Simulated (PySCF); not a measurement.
# Where the electron goes

Species: C3H6S2.
Cartesian coordinates in Å at the GFN2-xTB level; atoms count from 1:
```xyz
11
C3H6S2 angstrom
C     -1.4139   -0.1410   -0.3295
C     -0.2505   -0.2246    0.5906
S     -0.3946   -0.0895    2.2043
C      1.0880   -0.4068   -0.0316
S      1.6018    1.1579   -0.8539
H     -1.2111    0.5700   -1.1306
H     -1.5835   -1.1147   -0.7924
H     -2.3109    0.1553    0.2064
H      1.8477   -0.6706    0.7028
H      1.0676   -1.1400   -0.8385
H      1.5647    1.9066    0.2464
```

Method: TDDFT PBE0/def2-SVPD, vertical, gas phase, core orbitals frozen in the response (PySCF).

Frontier orbitals with the atoms that hold most of them (Löwdin shares over 4%, at most four atoms; ? is withheld):

| orbital | ε (eV) | atoms |
| --- | --- | --- |
| HOMO-3 | -9.93 | S5 32%, S3 20%, C4 14%, C2 12% |
| HOMO-2 | -8.36 | S3 47%, C2 26%, S5 11%, C1 6% |
| HOMO-1 | -7.42 | ? |
| HOMO | -6.57 | S3 74%, C2 11%, C4 5%, C1 4% |
| LUMO | -2.36 | ? |
| LUMO+1 | 0.05 | S5 43%, S3 12%, C4 10%, H11 10% |
| LUMO+2 | 0.46 | S5 57%, H11 14%, C4 9%, S3 9% |

(1) Which atoms hold the LUMO, and with what shares?

(2) Which atoms hold the HOMO-1, and with what shares?

(3) The HOMO–LUMO gap is 4.20 eV. Where does the response calculation put the lowest singlet, and from which orbitals?

(4) Give energy, strength and leading configuration of S1, S2 and S5, and follow the Löwdin shares of the leading atoms from the occupied to the empty orbital.

Answers

(1) S3 (bonded to C) 39%; C2 (bonded to 2 C and S) 37%; S5 (bonded to C and H) 9%; C1 (bonded to C and 3 H) 4%. By element: sulfur 48%, carbon 41% or more.

(2) S5 (bonded to C and H) 72%; C4 (bonded to C, S and 2 H) 9%; H11 (bonded to S) 6%; S3 (bonded to C) 4%. By element: sulfur 77%, carbon 9% or more, hydrogen 6% or more.

(3) S1 is at 2.48 eV (f = 0.0007), 1.72 eV below the gap, made of HOMO→LUMO (99%). 

(4) 
- S1 (2.48 eV, f 0.0007), HOMO→LUMO (99%): S3 74% → 39%, C2 11% → 37%; low, almost dark, from the terminal sulfur into the C=S bond, the pattern of n→π*
- S2 (3.86 eV, f 0.017), HOMO-1→LUMO (98%): S5 72% → 9%, C4 9% → at most 5%, S3 4% → 39%, C2 at most 5% → 37%
- S5 (5.96 eV, f 0.064), HOMO-1→LUMO+1 (77%): S5 72% → 43%, C4 9% → 10%, S3 4% → 12%

Löwdin shares depend on the basis, the more so with diffuse functions.

One conformer stands for the species.

Time and hardware: the TDDFT PBE0/def2-SVPD run behind this (11 atoms in its input) took 13 s (wall time) on one thread of Arm Neoverse V2, with a peak memory of 0.74 GiB. The host was shared, so the time is rough.
